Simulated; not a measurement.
The gradient vanishes at this geometry of [C2H]+.

```xyz
3

C      1.0451     0.5674     0.2305
C      0.0071    -0.2333     0.0158
H     -1.0522    -0.3341    -0.2462
```
Charge +1, spin multiplicity 1.

Problem. Minimum or saddle, according to PBE0-D3(BJ)/def2-TZVP, restricted?

Solution. Minimum. Vibrational wavenumbers (cm⁻¹): 624, 1392, 3147. The finite-difference Hessian keeps the D3 coordination weights fixed.
